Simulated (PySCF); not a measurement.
Fill in the blanks.

Species: C2HClFS (charge -1).
Geometry (PBE0-D3(BJ)/def2-SVP, Å), atoms numbered from 1 in this order:
```xyz
6
C2HClFS angstrom
F      0.5789    1.2280   -1.1677
C      0.5156    0.2186   -0.2885
Cl     2.1211   -0.4579   -0.0117
C     -0.6038   -0.2364    0.3145
S     -2.2126    0.3298    0.1362
H     -0.3880   -1.0787    0.9944
```

| property | level | value |
| --- | --- | --- |
| point group | PBE0-D3(BJ)/def2-SVP | ? |
| rotational constants A, B, C | PBE0-D3(BJ)/def2-SVP | 8.588, 1.513, 1.286 GHz |
| HOMO energy | KT2/pcSseg-2 | 0.54 eV |
| LUMO energy | KT2/pcSseg-2 | 3.67 eV |
| 13C chemical shifts (computed TMS as zero) by class | GIAO KT2/pcSseg-2 | 138.2 (C2), 126.7 (C4) ppm |
| 1H chemical shifts (computed TMS as zero) by class | GIAO KT2/pcSseg-2 | ? |
| isotropic shieldings of nuclei other than C and H, by class | GIAO KT2/pcSseg-2 | ? |

Gas-phase values; electronic properties from PySCF, density fitting. Isolated species at its PBE0-D3(BJ)/def2-SVP geometry, gas phase. The HOMO energy is positive, so at this level the finite basis confines the outermost electrons. No diffuse functions stand in pcSseg-2, which bears on an anion's orbital energies.

What is the point group?

Cs.

What are the 1H chemical shifts (computed TMS as zero) by class?

6.51 (H6) ppm.

What are the isotropic shieldings of nuclei other than C and H, by class?

274 (F1), 523 (S5), 716 (Cl3) ppm.

With B = h/(8π²I), that is 505.379 GHz u Å² over I, the principal moments of inertia are 58.8, 334.1 and 392.9 u Å² (most abundant isotopes); the inertial defect Ic − Ia − Ib is 0.0 u Å² (zero for a rigid planar frame, negative otherwise). The rotational constants make it an asymmetric top with κ = (2B − A − C)/(A − C) = -0.94, nearer the prolate limit (−1).

For the NMR shielding job (KT2/pcSseg-2), hardware: one thread of an Arm Neoverse V1, no GPU, on a shared host. Cost: 21 s wall.
